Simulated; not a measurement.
Born–Oppenheimer molecular dynamics of H₅N₂ (7 atoms, charge 0, multiplicity 2). It starts from a rough guess of a transition structure, not a stationary point.

Theory: UKS PBE0-D4/def2-SVP.

```
ensemble                      : NVE (velocity Verlet)
time step                     : 0.5 fs
steps asked                   : 150
starting velocities drawn for : 600 K
seed                          : 643948
```

First frame:

```xyz
7
Properties=species:S:1:pos:R:3
H -0.080 0.103 -0.007
N 0.179 0.406 -1.284
N -0.346 -0.307 1.239
H -0.650 0.036 -1.745
H 0.951 -0.211 -1.522
H -0.612 0.554 1.707
H 0.558 -0.581 1.611
```

Q: What does the run give?

A: The run went to its last step.

| Property | Result |
| --- | --- |
| steps done | 150 |
| time covered | 75 fs |
| mean temperature over the second half | 1027 K |
| spread of the potential energy over the second half | 10.7 meV per atom |
| mean potential energy of the second half above the start | -39.4 meV per atom |

The conserved energy stayed within 0.51 meV per atom of its start (net change -0.082 meV per atom), so the integration is sound. The kinetic energy rose, since the run started high on the potential surface and went downhill. It ends in pieces (H2N + H3N), so much of that is their flight and rotation, not heat. A run of 0.075 ps of so small a system gives no equilibrium averages.

Q: What happens to the structure?

A: The planned step would form H1–N3 and break H1–N2. These pairs go: H1–N3 1.34 → 3.20 Å, H1–N2 1.34 → 1.06 Å. In the last frame they stand as before the step (other bonds may differ from the relaxed reactants and products). It ends as H2N + H3N. Pairs count as bonded within 1.25 times the sum of covalent radii (0.12 Å more for H–H). The details hang on the random start.

Q: How do temperature and energy run in time?

A: 
| time (fs) | T (K) | potential energy less start (eV) | conserved less start (meV/atom) |
| --- | --- | --- | --- |
| 0 | 600 | 0.000 | 0.00 |
| 6 | 818 | -0.140 | 0.05 |
| 12 | 776 | -0.116 | -0.30 |
| 18 | 638 | -0.024 | 0.13 |
| 24 | 979 | -0.245 | 0.02 |
| 30 | 765 | -0.107 | 0.05 |
| 36 | 952 | -0.228 | -0.11 |
| 42 | 882 | -0.181 | 0.11 |
| 48 | 961 | -0.233 | -0.04 |
| 54 | 1229 | -0.407 | -0.06 |
| 60 | 852 | -0.162 | 0.17 |
| 66 | 1163 | -0.364 | -0.07 |
| 72 | 1118 | -0.336 | -0.18 |

Run time: 2.2 min on 1 thread of Intel(R) Xeon(R) 6975P-C (Granite Rapids), with other jobs on the host, peak memory 0.13 GiB.
